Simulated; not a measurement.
We consider 1T (CdI2-type) ZrS₂, described by PBEsol (plane waves, PAW).

Run with plane-wave cutoff 520 eV, 12×12×6 k mesh (along the axes of the cell as run), scalar-relativistic PAW data made under PBE.

Cell (measured lattice):

ZrS2 has the trigonal space group P-3m1 (No. 164), the CdI2 type structure, Pearson symbol hP3. Cell: a = b = 3.6620 Å, c = 5.8130 Å, α = β = 90.00°, γ = 120.00°. Zr on 1a is coordinated by 6 S at 2.555 Å (octahedral). S on 2d is coordinated by 3 Zr at 2.555 Å (trigonal pyramidal). (Neighbours: up to the widest gap in distance over summed covalent radii, below 1.35, at either atom; cation-cation and far metal-metal contacts left out.)

Task: Estimate the Poisson ratio, Voigt–Reuss–Hill bulk modulus, elastic constant C44, elastic constant C11, elastic constant C12, elastic constant C13, elastic constant C33 and elastic constant C66 that the calculation returns.

Result: 
- Poisson ratio = 0.192
- Voigt–Reuss–Hill bulk modulus = 28.3 GPa
- elastic constant C44 = 7.73 GPa
- elastic constant C11 = 126 GPa
- elastic constant C12 = 22.1 GPa
- elastic constant C13 = 3.16 GPa
- elastic constant C33 = 24.5 GPa
- elastic constant C66 = 52.0 GPa

Note: the cell isn't this level's own, so it is under some stress, which shifts stiffness and frequencies.

Elastic constants are with the ions relaxed.

It cost roughly 11 core-minutes of CPU time.

The program is a first-principles code.
